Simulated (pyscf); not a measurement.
HN=Ta(Cl)(Cl)–Cl + H₂ -> H₂N–TaH(Cl)(Cl)–Cl (addition across a multiple bond or ene-type step; singlet surface; H–H broken, H–N, H–Ta formed). Structures and frequencies: ωB97X-D3(BJ)/def2-SVP in PySCF. Energies in kcal/mol from the separated reactants.

| level | barrier | reaction energy |
|---|---|---|
| ωB97X-D3(BJ)/def2-TZVP | ___ | ___ |
| B3LYP-D3(BJ)/def2-TZVP | 26.4 | -0.5 |
| PBE0-D3(BJ)/def2-TZVP | 21.9 | -3.1 |
| M06-2X/def2-TZVP | ___ | +0.8 |
| ωB97M-D3(BJ)/def2-TZVP | 26.1 | -1.2 |
| HF/def2-TZVP | 38.0 | 0.0 |

Fill in the missing entries.


- ωB97X-D3(BJ)/def2-TZVP, barrier: 25.4
- ωB97X-D3(BJ)/def2-TZVP, reaction energy: -2.1
- M06-2X/def2-TZVP, barrier: 28.8

The functionals in the table span 7.0 kcal/mol in this barrier, from PBE0-D3(BJ) to M06-2X. On the product side the descent ends in a point that may be a rotor saddle (no frequency run), 2.0 kcal/mol over the lowest minimum found and 25.5 kcal/mol under the saddle at ωB97X-D3(BJ)/def2-TZVP. At the saddle there is also a short H–Ta contact that neither side keeps. This is the saddle that the search found; another between the same sides may lie lower. Elements past Kr carry the def2 core potentials, without spin-orbit coupling.
